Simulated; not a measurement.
in.yaml

```yaml
crystal:
  periodic: [false, false, false]
  atoms:
    - {symbol: O, position_ang: [0.064665, -0.231980, 1.003182]}
    - {symbol: B, position_ang: [-0.100512, -0.150217, -0.296011]}
    - {symbol: Si, position_ang: [-0.023633, -0.147059, -2.206053]}
    - {symbol: H, position_ang: [0.059480, 0.529256, 1.498882]}
basis:
  gaussian: {orbitals: cc-pVDZ, fitting: {mean_field: def2-universal-jkfit}}
correlation: {active_space: {ras: {orbitals: [7, 0, 37], electrons: 14, max_holes: 2, max_particles: 2}, fixed_orbitals: true}}
accuracy: high
```

```sh
$ dft run in.yaml --threads 1 --pin off --events-out ev --progress --plain --max-ram 2393MiB
```

The program prints:

```
298 factors; integrals over basis functions are off by at most 1.7e-1 eV
mean field evaluation 1: about -10583.0292 eV, gradient 2.8e1 eV
mean field evaluation 2: about -10584.2266 eV, gradient 1.7e1 eV
mean field evaluation 4: about -10584.7661 eV, gradient 5.9e-1 eV
mean field evaluation 8: about -10584.5445 eV, gradient 2.5e0 eV
mean field evaluation 16: about -10568.7403 eV, gradient 1.9e1 eV
mean field -10584.77101776 eV, -388.9831602871 hartree, gradient 5.9e-8 eV, S^2 0.000000; 5 other end points of the search recorded, 0 dependent functions left out
reference -10584.77101776 eV, -388.9831602871 hartree; 14, 14 occupied and 37, 37 virtual orbitals, 298 factors
state -10593.45589352 eV, -389.3023235846 hartree
Total energy: -10593.45589352 eV, -389.3023235846 hartree
```

Natural occupations: 1.9876 1.9749 1.9746 1.9699 1.9668 1.9482 1.9472 0.0391 0.0288 0.0229 0.0213 0.0159 0.0152 0.0102 0.0085 0.0069 0.0068 0.0067 0.0052 0.0050 0.0048 0.0044 0.0041 0.0039.

Ran on 1 thread of Arm Neoverse V2, shared host: 1.8 s wall, 0.1 GiB peak host memory.
